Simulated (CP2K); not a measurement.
# RM1 run of C4H5 (SMILES C=C1[CH]C1)

What is the vertical electron affinity of C4H5 at RM1? 

The results are computed with CP2K 2026.2.

1 further run of the same task is left out (set aside as unsound or not needed).

**1. The system as given**

The species is C4H5 (9 atoms), meant as a doublet with charge 0. SMILES: `C=C1[CH]C1`. The coordinates come from a GFN2-xTB relaxation.

Bond lengths: C1–C2 1.342 Å, C2–C3 1.358 Å, C2–C4 1.497 Å, C3–C4 1.480 Å, C1–H5 1.077 Å, C1–H6 1.076 Å, C3–H7 1.061 Å, C4–H8 1.087 Å, C4–H9 1.087 Å. Some angles: C1–C2–C3 151.6°, C1–C2–C4 146.2°, C3–C2–C4 62.2°, C2–C3–C4 63.5°, C2–C4–C3 54.3°, C2–C1–H5 121.0°, C2–C1–H6 121.3°, C2–C3–H7 151.1°, C4–C3–H7 145.3°, C2–C4–H8 119.7°.

**2. Energy and forces at RM1**

File molecule.xyz:

```xyz
9

C     -0.542950     1.310160    -0.713520
C      0.014680     0.206510    -0.192170
C      0.998030    -0.729700    -0.150670
C     -0.093910    -0.874990     0.837430
H     -0.079730     1.830940    -1.534200
H     -1.466440     1.705100    -0.328690
H      1.907270    -1.138980    -0.513020
H     -0.829920    -1.664850     0.712030
H      0.092970    -0.644200     1.882800
```

File run.inp:

```
&FORCE_EVAL
  METHOD QS
  &DFT
    MULTIPLICITY 2
    UKS T
    &QS
      METHOD RM1
      EPS_DEFAULT 1.0E-10
      &SE
        &COULOMB
          CUTOFF [angstrom] 50
          RC_RANGE [angstrom] 0
        &END COULOMB
        &EXCHANGE
          CUTOFF [angstrom] 50
          RC_RANGE [angstrom] 0
        &END EXCHANGE
      &END SE
    &END QS
    &POISSON
      PERIODIC NONE
      POISSON_SOLVER ANALYTIC
    &END POISSON
    &SCF
      SCF_GUESS ATOMIC
      EPS_SCF 1.0E-06
      MAX_SCF 80
      ADDED_MOS 4
      &DIAGONALIZATION
        ALGORITHM STANDARD
      &END DIAGONALIZATION
      &MIXING
        METHOD DIRECT_P_MIXING
        ALPHA 0.4
      &END MIXING
    &END SCF
    &PRINT
      &MOMENTS
        PERIODIC F
        REFERENCE COM
        MAX_MOMENT 1
      &END MOMENTS
      &MO ON
        ENERGIES T
        OCCUPATION_NUMBERS T
        NDIGITS 6
        &EACH
          QS_SCF 0
        &END EACH
        ADD_LAST NUMERIC
      &END MO
      &HIRSHFELD OFF
      &END HIRSHFELD
    &END PRINT
  &END DFT
  &SUBSYS
    &CELL
      ABC 19.4 19.5 19.4
      PERIODIC NONE
    &END CELL
    &TOPOLOGY
      COORD_FILE_NAME molecule.xyz
      COORD_FILE_FORMAT XYZ
      &CENTER_COORDINATES
      &END CENTER_COORDINATES
    &END TOPOLOGY
  &END SUBSYS
  &PRINT
    &FORCES ON
    &END FORCES
  &END PRINT
&END FORCE_EVAL
&GLOBAL
  PROJECT run
  RUN_TYPE ENERGY_FORCE
  PRINT_LEVEL MEDIUM
&END GLOBAL
```

Launch:

```sh
$ OMP_NUM_THREADS=1 cp2k.psmp run.inp > run.out
```

Log, shortened:

```text
CP2K| version string:                                       CP2K version 2026.2
[...]
 GLOBAL| Method name                                                        CP2K
[...]
 GLOBAL| Run type                                                   ENERGY_FORCE
[...]
                             - Atoms:                                          9
[...]
                             - Spherical basis functions:                     21
[...]
 Number of electrons:                                                         11
[...]
     1 P_Mix/Diag. 0.40E+00    0.0     0.37773691       -14.3956206347 -1.44E+01
[...]
    18 DIIS/Diag.  0.32E-06    0.0     0.00000089       -20.8992577832 -2.71E-11
  *** SCF run converged in    18 steps ***
  Core-core repulsion energy [eV]:                           1254.48356745737283
  Core Hamiltonian energy [eV]:                              -876.96692361658950
  Two-electron integral energy [eV]:                        -1892.42873939560445
  Electronic energy [eV]:                                   -1823.18129331439172
  Total energy [eV]:                                         -568.69772585701890
  Atomic reference energy [eV]:                               572.21150913571500
  Heat of formation [kcal/mol]:                                81.02977378927373
[...]
 SE_DIPOLE| Moment [Debye]         -0.06382647      -0.02347604       0.07326576
 SE_DIPOLE| Derivative [a.u.]       0.00000000       0.00000000       0.00000000
 ENERGY| Total FORCE_EVAL ( QS ) energy [hartree]            -20.899257783256239
 FORCES| Atomic forces [hartree/bohr]
 FORCES|   Atom     x               y               z               |f|
 FORCES|      1  3.35393331E-03 -5.95793960E-03  2.43197699E-03   7.25675030E-03
 FORCES|      2 -1.55157055E-02  1.53043713E-02 -9.28884127E-04   2.18133840E-02
 FORCES|      3  2.00161864E-02 -1.47446190E-02 -3.04413269E-03   2.50463221E-02
 FORCES|      4  1.33738665E-03  3.80949937E-03 -4.54153099E-03   6.07670900E-03
 FORCES|      5  2.71112699E-04  3.59103824E-03 -3.31122771E-03   4.89216585E-03
 FORCES|      6 -4.05799957E-03  3.25077023E-03  3.82879228E-04   5.21358457E-03
 FORCES|      7  4.89268296E-04 -1.73976680E-05 -3.18667615E-04   5.84153399E-04
 FORCES|      8 -4.43069566E-03 -4.26940878E-03  2.78157072E-03   6.75248480E-03
 FORCES|      9 -1.46348662E-03 -9.66314131E-04  6.54801620E-03   6.77879578E-03
 FORCES| Sum    -7.25114413E-16  2.28983499E-16 -4.30211422E-16
 FORCES| Total atomic force                                       8.73673979E-16
[...]
```

It took 0.46 s on 1 thread of Arm Neoverse N1, shared host; peak memory 0.14 GiB.

**3. The singlet anion at the same level**

molecule.xyz is that of step 2.

File qs.inp:

```
&GLOBAL
    PROJECT qs
    RUN_TYPE ENERGY_FORCE
    PRINT_LEVEL MEDIUM
&END GLOBAL

&FORCE_EVAL
    METHOD QS
    &DFT
        CHARGE -1
        MULTIPLICITY 1
        &QS
            METHOD RM1
            EPS_DEFAULT 1.0E-10
            &SE
                &COULOMB
                    CUTOFF [angstrom] 50
                    RC_RANGE [angstrom] 0
                &END COULOMB
                &EXCHANGE
                    CUTOFF [angstrom] 50
                    RC_RANGE [angstrom] 0
                &END EXCHANGE
            &END SE
        &END QS
        &POISSON
            PERIODIC NONE
            POISSON_SOLVER ANALYTIC
        &END POISSON
        &SCF
            SCF_GUESS ATOMIC
            EPS_SCF 1.0E-06
            MAX_SCF 80
            &DIAGONALIZATION
                ALGORITHM STANDARD
            &END DIAGONALIZATION
            &MIXING
                METHOD DIRECT_P_MIXING
                ALPHA 0.4
            &END MIXING
        &END SCF
        &PRINT
            &MOMENTS
                PERIODIC F
                REFERENCE COM
                MAX_MOMENT 1
            &END MOMENTS
            &MO ON
                ENERGIES T
                OCCUPATION_NUMBERS T
                NDIGITS 6
                &EACH
                    QS_SCF 0
                &END EACH
                ADD_LAST NUMERIC
            &END MO
            &HIRSHFELD OFF
            &END HIRSHFELD
        &END PRINT
    &END DFT
    &SUBSYS
        &CELL
            ABC [angstrom] 19.4 19.5 19.4
            PERIODIC NONE
        &END CELL
        &TOPOLOGY
            COORD_FILE_NAME molecule.xyz
            COORD_FILE_FORMAT XYZ
            &CENTER_COORDINATES
            &END CENTER_COORDINATES
        &END TOPOLOGY
    &END SUBSYS
    &PRINT
        &FORCES ON
        &END FORCES
    &END PRINT
&END FORCE_EVAL
```

Launch:

```sh
$ OMP_NUM_THREADS=1 cp2k.psmp -i qs.inp > qs.out 2>&1
```

Log, shortened:

```text
CP2K| version string:                                       CP2K version 2026.2
[...]
 GLOBAL| Method name                                                        CP2K
[...]
 GLOBAL| Run type                                                   ENERGY_FORCE
[...]
                             - Atoms:                                          9
[...]
                             - Spherical basis functions:                     21
[...]
 Number of electrons:                                                         22
[...]
     1 P_Mix/Diag. 0.40E+00    0.0     0.75311112       -14.5369710455 -1.45E+01
[...]
    17 DIIS/Diag.  0.16E-06    0.0     0.00000027       -20.9137784873 -1.83E-12
  *** SCF run converged in    17 steps ***
  Core-core repulsion energy [eV]:                           1254.48356745737283
  Core Hamiltonian energy [eV]:                              -907.58583376488730
  Two-electron integral energy [eV]:                        -1831.98117600397563
  Electronic energy [eV]:                                   -1823.57642176687500
  Total energy [eV]:                                         -569.09285430950217
  Atomic reference energy [eV]:                               572.21150913571500
  Heat of formation [kcal/mol]:                                71.91789448910532
[...]
 ENERGY| Total FORCE_EVAL ( QS ) energy [hartree]            -20.913778487321999
 FORCES| Atomic forces [hartree/bohr]
 FORCES|   Atom     x               y               z               |f|
 FORCES|      1  1.62119487E-05 -5.52375755E-03  4.68667742E-03   7.24410833E-03
 FORCES|      2  7.36136814E-03  2.30897201E-03 -7.61144601E-03   1.08376752E-02
 FORCES|      3  4.19631566E-03  4.20724901E-04 -3.77938947E-03   5.66302563E-03
 FORCES|      4  7.15455784E-03  4.47927098E-03 -9.72425817E-03   1.28768305E-02
 FORCES|      5 -1.99130458E-03  1.25694243E-03  5.05331962E-04   2.40843489E-03
 FORCES|      6 -3.67431294E-04  2.37479970E-03 -1.77511716E-03   2.98759440E-03
 FORCES|      7 -7.27235092E-03  2.33800255E-03  3.74302848E-03   8.50668008E-03
 FORCES|      8 -6.00134060E-03 -5.43787853E-03  5.14337426E-03   9.59379543E-03
 FORCES|      9 -3.09602619E-03 -2.21707648E-03  8.81179869E-03   9.59940636E-03
 FORCES| Sum     8.32667268E-16  1.26287869E-15 -1.06858966E-15
 FORCES| Total atomic force                                       1.85204785E-15
[...]
```

Wall time 0.42 s (1 thread of Arm Neoverse N1, shared host); peak memory 0.14 GiB.

**4. What came out**

Level: RM1.

```
                                                quantity          value
                              doublet C4H5: total energy   -20.89926 Eh
                             doublet C4H5: dipole moment         0.10 D
        doublet C4H5: HOMO energy (highest over α and β)       -8.84 eV
         doublet C4H5: LUMO energy (lowest over α and β)        0.19 eV
 doublet C4H5: heat of formation at this unrelaxed shape  81.0 kcal/mol
                  doublet C4H5: largest force on an atom     1.288 eV/Å
                             singlet anion: total energy   -20.91378 Eh
                              singlet anion: HOMO energy       -1.03 eV
singlet anion: heat of formation at this unrelaxed shape  71.9 kcal/mol
                 singlet anion: largest force on an atom     0.662 eV/Å
       vertical electron affinity (to the singlet anion)       0.395 eV
```

**Reading.** At fixed nuclei the extra electron is bound by 0.40 eV (38.1 kJ/mol). The largest force (doublet C4H5) is 1.29 eV/Å: the shape isn't a stationary point for this species at this level. A minimal valence basis can't be trusted even for the sign of an electron affinity.
